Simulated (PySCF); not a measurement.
Cost against size for one kind of job: PBE0-D3(BJ)/def2-SVP geometry optimisation, gas phase (PySCF); work: geometry optimisation from a GFN2-xTB start shaken at random. Hardware: one thread, Arm Neoverse V1 (aarch64), no GPU, shared host. The host was shared with other jobs, so the times are rough. Peak memory is the resident size of the whole Python process, interpreter and libraries included.

```json
{"species (SMILES)": "O=C([O-])[O-]", "atoms": "4", "electrons": "32", "basis functions": "56", "SCF cycles": "76", "gradient evaluations": "13", "wall time": "?", "peak memory": "?"}
{"species (SMILES)": "O=C(F)C(=O)F", "atoms": "6", "electrons": "46", "basis functions": "84", "SCF cycles": "56", "gradient evaluations": "7", "wall time": "14 s", "peak memory": "0.35 GiB"}
{"species (SMILES)": "C[CH2][Sb]([CH3])[CH3]", "atoms": "16", "electrons": "86", "basis functions": "137", "SCF cycles": "41", "gradient evaluations": "6", "wall time": "54 s", "peak memory": "0.52 GiB"}
{"species (SMILES)": "O=C(F)c1ccccc1", "atoms": "14", "electrons": "64", "basis functions": "151", "SCF cycles": "98", "gradient evaluations": "14", "wall time": "2.2 min", "peak memory": "0.60 GiB"}
{"species (SMILES)": "CCCCP(CCCC)CCCC", "atoms": "40", "electrons": "114", "basis functions": "321", "SCF cycles": "52", "gradient evaluations": "8", "wall time": "?", "peak memory": "?"}
```

**Question.** Estimate the withheld figures.

**Answer.** `O=C([O-])[O-]`: 9.3 s, 0.28 GiB; `CCCCP(CCCC)CCCC`: 13 min, 1.9 GiB.

**Question.** With all rows, how does the wall time grow with the number of basis functions N?

**Answer.** A straight line through log(time) against log(N) has slope 2.7 between N = 56 and 321, and the rows scatter about it by a factor of about 1.5 (standard error of the fit). This is a fit to these rows, whose iteration counts differ, not the method's formal scaling.

**Question.** Which species took longest, and how many times the shortest run?

**Answer.** `CCCCP(CCCC)CCCC`, at 13 min: about 84 times the shortest (9.3 s).
